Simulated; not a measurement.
Input:
A basis named .json is the Basis Set Exchange file of that set.

Input:
```yaml
crystal:
  periodic: [false, false, false]
  atoms:
    - {symbol: P, position_ang: [0.00516854, -0.00153424, 0.11648047]}
    - {symbol: H, position_ang: [-0.05009241, 1.03292111, -0.85964720]}
    - {symbol: H, position_ang: [-0.02743573, -1.00990756, -0.88755990]}
basis:
  gaussian:
    orbitals: def2-TZVPPD.json
    fitting: {mean_field: def2-universal-jkfit, correlation: def2-TZVPPD-RIFIT.json}
total_charge: -1
magnetization: {spin_polarized: false}
correlation: {method: mp2, electrons: outside_noble_gas}
```

What final total energy does it print?

-342.05503 Eh (RI-MP2/def2-TZVPPD). The basis has 82 functions.

This state (charge -1, singlet) is run at the relaxed geometry of the species with charge 0 and multiplicity 2.
